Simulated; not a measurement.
**C3H5N: rigid scan of one bond length**

A script is to give a rigid scan of one bond length; the system is C3H5N. SMILES: CCC#N.

Computed with the Python package of the program. Level of theory: B3LYP/def2-SVP.

### 1 The system

Bond lengths: C1–C2 1.470 Å, C2–C3 1.448 Å, C3–N4 1.235 Å, C1–H5 1.123 Å, C1–H6 1.162 Å, C1–H7 1.108 Å, C2–H8 1.049 Å, C2–H9 1.143 Å. Angles: C1–C2–C3 109.1°, C1–C2–H8 111.1°, C1–C2–H9 109.7°, C3–C2–H8 108.8°, C3–C2–H9 110.9°, H8–C2–H9 107.2°, C2–C1–H5 114.0°, C2–C1–H6 110.7°, C2–C1–H7 114.8°, H5–C1–H6 103.9°, H5–C1–H7 107.8°, H6–C1–H7 104.7°, C2–C3–N4 175.4°.

The script holds or builds the structure itself.

### 2 Script

Contents of scan.py:

```python
"""Stretching a bond of C3H5N, the rest held rigid."""

import dft as az
import matplotlib.pyplot as plt
import numpy as np

GEOMETRY = """
C    -0.36150    0.76710   -0.41820
C    -0.13030   -0.33190    0.53100
C     0.94600   -1.16550    0.03840
N     1.92650   -1.82020   -0.32870
H    -0.68330    0.42790   -1.43870
H    -1.23600    1.44270   -0.05970
H     0.49460    1.45890   -0.54480
H    -0.99070   -0.92130    0.64310
H     0.12300    0.09600    1.56060
"""

system = az.Crystal.molecule()
for line in GEOMETRY.strip().splitlines():
    symbol, *xyz = line.split()
    system = system.atom(symbol, [float(v) for v in xyz])

symbols = [site.symbol for site in system.cartesian_sites]
start = np.array([site.position_ang for site in system.cartesian_sites])
axis = (start[5] - start[0]) / np.linalg.norm(start[5] - start[0])
moving = [5]
lengths, energies = [1.022, 1.069, 1.115, 1.162, 1.208, 1.255, 1.301, 1.371], []
for length in lengths:
    xyz = start.copy()
    xyz[moving] += (length - np.linalg.norm(start[5] - start[0])) * axis
    point = az.Crystal.molecule()
    for symbol, place in zip(symbols, xyz):
        point = point.atom(symbol, place.tolist())
    setup = point.calculation().basis(gaussian="def2-SVP").functional("B3LYP")
    r = setup.run().report
    energies.append(r["free_energy_ev"])
    print(f"r = {length:6.3f} A  E = {energies[-1]:.5f} eV  <S^2> = {abs(r['mean_field']['state']['spin_squared']):.3f}")

# quartic fit about the minimum
fit = np.polynomial.Polynomial.fit(lengths, np.array(energies) - min(energies), 4).convert()
roots = [r.real for r in fit.deriv().roots() if abs(r.imag) < 1e-9 and fit.deriv(2)(r.real) > 0]
r_e = min(roots, key=lambda r: abs(r - lengths[int(np.argmin(energies))]))
print(f"minimum of the fit at {r_e:.4f} A, force constant {fit.deriv(2)(r_e):.2f} eV/A^2")
plt.figure(figsize=(4.5, 3))
plt.plot(lengths, np.array(energies) - min(energies), "o-")
plt.xlabel("bond length (A)")
plt.ylabel("E - E(min) (eV)")
plt.tight_layout()
plt.savefig("scan.png", dpi=100)
```

### 3 What the engine is handed

The engine receives this input (first run):

```yaml
crystal:
  periodic: [false, false, false]
  atoms:
    - { symbol: C, position_ang: [-0.3615, 0.7671, -0.4182] }
    - { symbol: C, position_ang: [-0.1303, -0.3319, 0.531] }
    - { symbol: C, position_ang: [0.946, -1.1655, 0.0384] }
    - { symbol: "N", position_ang: [1.9265, -1.8202, -0.3287] }
    - { symbol: H, position_ang: [-0.6833, 0.4279, -1.4387] }
    - { symbol: H, position_ang: [-1.1307913002347716, 1.3614204144523863, -0.10283015307699755] }
    - { symbol: H, position_ang: [0.4946, 1.4589, -0.5448] }
    - { symbol: H, position_ang: [-0.9907, -0.9213, 0.6431] }
    - { symbol: H, position_ang: [0.123, 0.096, 1.5606] }
basis:
  gaussian:
    orbitals: def2-SVP
hamiltonian:
  xc: b3lyp
```

### 4 The run

On the command line:

```bash
> python scan.py
```

What it wrote:

```text
r =  1.022 A  E = -4678.06445 eV  <S^2> = 0.000
r =  1.069 A  E = -4678.17209 eV  <S^2> = 0.000
r =  1.115 A  E = -4678.19259 eV  <S^2> = 0.000
r =  1.162 A  E = -4678.14732 eV  <S^2> = 0.000
r =  1.208 A  E = -4678.05387 eV  <S^2> = 0.000
r =  1.255 A  E = -4677.92082 eV  <S^2> = 0.000
r =  1.301 A  E = -4677.76346 eV  <S^2> = 0.000
r =  1.371 A  E = -4677.48879 eV  <S^2> = 0.000
minimum of the fit at 1.1051 A, force constant 32.19 eV/A^2
```

Run time: 14 s. Hardware: 1 thread of Arm Neoverse V2, shared host; peak memory 0.24 GiB.

### 5 Inputs of later runs

The engine's inputs for some of the other runs:

Run 3, against run 1:

```diff
@@ -9 +9 @@
-    - { symbol: H, position_ang: [-1.1307913002347716, 1.3614204144523863, -0.10283015307699755] }
+    - { symbol: H, position_ang: [-1.2007953030937089, 1.4155024091139048, -0.07413211416913139] }
```

Run 4, against run 1:

```diff
@@ -9 +9 @@
-    - { symbol: H, position_ang: [-1.1307913002347716, 1.3614204144523863, -0.10283015307699755] }
+    - { symbol: H, position_ang: [-1.2361736701299457, 1.4428341698568228, -0.0596288041834356] }
```

Run 8, against run 1:

```diff
@@ -9 +9 @@
-    - { symbol: H, position_ang: [-1.1307913002347716, 1.3614204144523863, -0.10283015307699755] }
+    - { symbol: H, position_ang: [-1.3934944937591702, 1.56437327613916, 0.004864638093381959] }
```

### 6 What each run gave

From the records of these 8 runs:

```tsv
run	distance (Å)	energy from run 3 (eV)	SCF cycles	CPU time (s)
1	1.02	0.1281	16	1.7
2	1.07	0.0205	16	1.7
3	1.11	0.0000	16	1.7
4	1.16	0.0453	16	1.6
5	1.21	0.1387	16	1.7
6	1.25	0.2718	16	1.7
7	1.30	0.4291	16	1.6
8	1.37	0.7038	16	1.7
```

### 7 What came out

```
                        quantity     value
bond length at the fit's minimum  1.1051 Å
                   runs compared         8
                 range of energy  0.704 eV
      lowest point, distance (Å)      1.11
```

The curve has its lowest point inside the range, at 1.11. The ends stand 0.128 and 0.704 eV above it. The distance scanned is the script's pair 0, 5. Reading the output:
- The rest of the molecule is held rigid at a force-field or estimated start geometry, and the basis set is modest; single-reference methods fail as a bond breaks.
- b3lyp holds the VWN-RPA fit, as in Gaussian; the form of ORCA and Turbomole is b3lyp5.
- The orbitals are restricted, so S² is zero by construction.
